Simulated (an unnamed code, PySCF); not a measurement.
System: sum formula AlO₂H₂, net charge 0, doublet state. It need not be the lowest isomer of its formula. SMILES: [OH][Al][OH]
Coordinates optimised at B3LYP-D3(BJ)/def2-TZVP (unnamed code):
```
Al
O 1 1.7036
H 2 0.9597 1 126.28
O 1 1.7036 2 125.35 3 0.00
H 4 0.9597 1 126.28 2 0.00
```
Charge 0, spin multiplicity 2.
A spin state is the lowest found, not a proven ground state.

Wanted: enthalpy of formation at 298 K (from the atomisation energy, B3LYP-D3(BJ)/def2-TZVP harmonic zero-point and thermal terms from PySCF, and the atoms' enthalpies of formation in the G2/97 table; no spin-orbit terms, and no core term in the frozen-core levels), in kJ/mol. Cores are frozen in the correlated levels unless marked. UHF or UKS for open shells. Spin-orbit coupling is left out. No relativistic terms. The coupled-cluster limit lacks core correlation, which all-electron functionals hold. CBS(X,Y): correlation extrapolated as X^-3; Hartree-Fock from the larger set. The bracket is a focal-point correction in the basis named.

```tsv
level	program	enthalpy of formation at 298 K (kJ/mol)	minus last row
HF/STO-3G	unnamed code	148.8	633.3
HF/6-31G*	unnamed code	173.4	657.9
HF/def2-TZVPD	PySCF	91.8	576.3
HF/cc-pV(Q+d)Z	unnamed code	79.5	564.0
SVWN5/def2-TZVPD	unnamed code	-748.3	-263.8
PBE0/def2-TZVPD	unnamed code	-427.4	57.1
PW6B95-D3(BJ)/def2-TZVPD	PySCF + dftd3	-448.0	36.5
HSE06-D3(BJ)/def2-TZVPD	unnamed code + dftd3	-433.2	51.3
B2PLYP/def2-TZVPD	unnamed code	-444.1	40.4
SCS-MP2/6-31G*	unnamed code	-268.5	216.0
CCSD/STO-3G	unnamed code	-63.5	421.0
CCSD/cc-pV(D+d)Z	unnamed code	-245.5	239.0
CCSD(T)/cc-pVTZ	unnamed code	-403.6	80.9
RI-MP2/CBS(cc-pV(T+d)Z,cc-pV(Q+d)Z)+[CCSD(T)-MP2]/cc-pV(D+d)Z	unnamed code	-487.8	-3.3
RI-MP2/CBS(aug-cc-pV(T+d)Z,aug-cc-pV(Q+d)Z)+[CCSD(T)-MP2]/aug-cc-pV(T+d)Z	unnamed code	-484.5	0.0
```
